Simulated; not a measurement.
Reactions of `N#CC(O)S`.

Gas-phase electronic energies from the program, PBE0-D4/def2-TZVP geometries. CCSD(T)/CBS adds triple-zeta CCSD(T) − MP2 to the extrapolated MP2 energy (def2 sets, frozen cores). This one scheme is used for every species, atoms too. No spin–orbit coupling; open shells (•) take unrestricted orbitals. Spin–orbit coupling would lower the free atoms: a little for C, O, S. Each species was taken in one conformer, which may not be the lowest.

(1) Order these by ΔE at CCSD(T)/CBS, lowest first. (Best estimate.)
A. `N#CC(O)S` + `OCF` → `N#COCF` + `OCS`
B. `N#CC(O)S` + CH₃SH → `CSC(O)S` + `C#N`
C. `N#CC(O)S` + H₂ → `OCS` + `C#N`
D. `N#CC(O)S` → 2 C• + 3 H• + N• + O• + S•
E. `N#CC(O)S` + CH₄ → `CC(O)C#N` + H₂S

Largest T1 diagnostic: 0.014, for `C#N`.

Answers

(1) C (-39.0 kJ/mol), E (-19.2 kJ/mol), B (+9.6 kJ/mol), A (+82.1 kJ/mol), D (+3196.6 kJ/mol).

Wall-clock times of runs on species here: PBE0-D4/def2-TZVP vibrational analysis (9 runs), 0.15 s to 3 min each. They ran on 2 to 4 threads of various Arm Neoverse and Intel Xeon processors (where recorded). Some shared hosts; development build.
